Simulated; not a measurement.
## 1T (CdI2-type) VSe2 (undistorted form, which takes a superstructure on cooling)

Method: PBE-D3(BJ) (PAW).

Cell: relaxed at this level.

```json
{
  "interlayer_binding_energy": "38.7 meV/Å²",
  "layer_repeat_distance": "5.994 Å"
}
```

Note: the volume lies 6 % below that of the published cell.

Computed values are for the static lattice.

Cost on a shared machine: roughly 2.1 core-minutes.
